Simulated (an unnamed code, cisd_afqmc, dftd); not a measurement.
System: BF$_{2}$, charge 0, doublet. BF2 (SMILES F[B]F, doublet).
B3LYP-D3(BJ)/def2-TZVP minimum from the unnamed code:
```xyz
3

B     -0.0027     0.5023    -0.0114
F      1.1429    -0.1332     0.0106
F     -1.1414    -0.1458    -0.0043
```
Charge 0, spin multiplicity 2.

Quantity: enthalpy of formation at 298 K (by atomisation, with harmonic B3LYP-D3(BJ) thermal terms and the atoms' measured values of the G2/97 table; no spin-orbit terms), in kcal/mol. UHF or UKS for unpaired electrons; spin-orbit terms are left out. Correlated methods leave the cores frozen. Rows without X2C or -DK are non-relativistic. The Monte Carlo rows (phaseless AFQMC, CISD trial, step 0.005/hartree) carry one-sigma bars that omit the constraint's bias. Outlying blocks are dropped, and bars are widened where a walk drifts. Over all cases where full CI ran beside it in this data, AFQMC minus full CI had a median of +0.1 mEh and passed +0.4 mEh in a tenth of the cases. CBS(X,Y): correlation extrapolated as X^-3, Hartree-Fock from the larger set (Q,5: extrapolated as (X+1)exp(-9√X)). A bracket is a step between two methods taken in the basis named. Functionals run without relativity, which enters their misses. '+ core + X2C': CCSD(T) terms for core correlation (cc-pwCVTZ) and scalar relativity (cc-pVTZ-DK). Where a partner has so few electrons that a lower coupled-cluster level is exact, that level stands in.

| level | program | enthalpy of formation at 298 K (kcal/mol) | difference against the last row |
|---|---|---|---|
| HF/cc-pVQZ | unnamed code | -51.6 | 67.3 |
| PBE-D3(BJ)/def2-TZVPD | unnamed code + dftd3 | -132.2 | -13.3 |
| r2SCAN-D3(BJ)/def2-TZVPD | unnamed code + dftd3 | -126.0 | -7.1 |
| B3LYP-D4/def2-TZVPD | unnamed code + dftd4 | -118.5 | 0.4 |
| PBE0/def2-TZVPD | unnamed code | -120.0 | -1.1 |
| CAM-B3LYP-D3(BJ)/def2-TZVPD | unnamed code + dftd3 | -122.5 | -3.6 |
| CAM-B3LYP-D4/def2-TZVPD | unnamed code + dftd4 | -122.7 | -3.8 |
| wB97X-V/def2-TZVPD | unnamed code | -116.6 | 2.3 |
| MP2/cc-pV5Z | unnamed code | -136.4 | -17.5 |
| CCSD/cc-pVQZ | unnamed code | -108.9 | 10.0 |
| CCSD/cc-pV5Z | unnamed code | -110.1 | 8.8 |
| CCSDT(Q)/cc-pVDZ | unnamed code | -87.6 | 31.3 |
| AFQMC/CISD/cc-pVDZ | cisd_afqmc | -87.8 ± 0.3 | 31.1 |
| CCSD(T)/CBS(cc-pVQZ,cc-pV5Z) + [CCSDT(Q) - CCSD(T)]/cc-pVDZ + core + X2C | unnamed code | -118.9 | 0.0 |
